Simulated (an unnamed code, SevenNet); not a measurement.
For 1T (CdI2-type) ZrTe2, the machine-learned potential SevenNet-l3i5 (trained on PBE and PBE+U data) gives:

lattice constant a: 3.987 Å
c axis length: 6.900 Å

Question: What does r²SCAN (unnamed code, PAW) give for the same quantities?

Answer: 
- lattice constant a: 4.023 Å (goes up by 0.9 %)
- lattice parameter c: 6.956 Å (goes up by 0.8 %)

Changes are worked out from the printed values.

Unless a cell is named, each level is at its own relaxed cell (SevenNet-l3i5 31.66, r²SCAN 32.50 Å³/atom).

Caveats: the cell comes from a level without a dispersion term, which matters for the spacing of layers, chains or molecules (r²SCAN); the relaxation could not lower the start's symmetry, so the cell can be a saddle point above a distorted one (SevenNet-l3i5, r²SCAN). The unnamed code's density-functional and Hartree–Fock values are scalar-relativistic unless marked +SOC, with PAW data made under PBE.
